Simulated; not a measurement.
Input file for the program: R-r2SCAN/def2-TZVPPD on CHN (SMILES C#N). Files ending in .json are basis or fitting sets from the Basis Set Exchange.

Input:
```yaml
crystal:
  periodic: [false, false, false]
  atoms:
    - {symbol: C, position_ang: [0.08905289, 0.41416756, 3.77240307]}
    - {symbol: N, position_ang: [0.05772903, 0.30529415, 2.63272059]}
    - {symbol: H, position_ang: [0.11824781, 0.51564580, 4.83397870]}
basis:
  gaussian:
    orbitals: def2-TZVPPD.json
hamiltonian:
  xc: {name: r2SCAN}
scf: {lower_state_search: off}
```

### Question
Predict the final total energy.

### Answer
-93.4048 hartree.
